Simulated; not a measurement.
Input file for the program: R-CCSD(T)/aug-cc-pV(T+d)Z on H2S (SMILES S). Files ending in .json are basis or fitting sets from the Basis Set Exchange.

Input:
```yaml
crystal:
  periodic: [false, false, false]
  atoms:
    - {symbol: S, position_ang: [0.28024048, 0.42925342, 3.03908442]}
    - {symbol: H, position_ang: [-0.85092777, -0.29504506, 3.01625194]}
    - {symbol: H, position_ang: [1.05025813, -0.66216705, 3.18243003]}
basis:
  gaussian:
    orbitals: aug-cc-pV_T+d_Z.json
magnetization: {spin_polarized: false}
correlation: {method: ccsd_t, electrons: outside_noble_gas}
scf: {lower_state_search: off}
```

Output:

```
WARN dft: RAYON_NUM_THREADS=2 ignored (pool sized by the plan → 2); use --threads N
Functional definition: HF
these checks for a lower state are left out or cut short: stability, starts, cluster_reference, orbital_swaps, neighbouring_geometries, increment
integrals: 0.11 GiB planned
568 factors; integrals over basis functions are off by at most 7.9e-4 eV
mean field: 0.14 GiB planned
mean field evaluation 1: about -10849.0312 eV, gradient 1.1e1 eV
mean field evaluation 2: about -10849.0327 eV, gradient 1.1e1 eV
mean field evaluation 4: about -10849.5950 eV, gradient 1.4e0 eV
mean field evaluation 8: about -10849.6100 eV, gradient 2.6e-5 eV
mean field -10849.60996120 eV, -398.7158119444 hartree, gradient 2.9e-6 eV, S^2 0.000000; 0 other end points of the search recorded, 0 dependent functions left out
5 core orbitals not correlated
reference -10849.60996120 eV, -398.7158119444 hartree; 4, 4 occupied and 92, 92 virtual orbitals, 568 factors
second order -5.30880744 eV of doubles, -0.00000000 eV of singles
coupled cluster: 0.23 GiB planned
cycle   1  -5.78136371 eV  change   -4.7e-1 eV  update   5.0e-2
cycle   2  -5.95204538 eV  change   -1.7e-1 eV  update   1.6e-2
cycle   3  -5.96292799 eV  change   -1.1e-2 eV  update   4.3e-3
cycle   4  -5.96192177 eV  change    1.0e-3 eV  update   1.3e-3
cycle   5  -5.96145384 eV  change    4.7e-4 eV  update   3.1e-4
cycle   6  -5.96139075 eV  change    6.3e-5 eV  update   1.0e-4
cycle   7  -5.96139622 eV  change   -5.5e-6 eV  update   2.8e-5
cycle   8  -5.96139387 eV  change    2.4e-6 eV  update   8.1e-6
perturbative correction -0.23697758 eV, -0.0087087655 hartree
Total energy: -10855.80833265 eV, -398.9435978936 hartree
Checks for a lower state left out: stability, starts, cluster_reference, orbital_swaps, neighbouring_geometries, increment
```

The run converged.

Cost: very roughly 2.1 core-seconds.
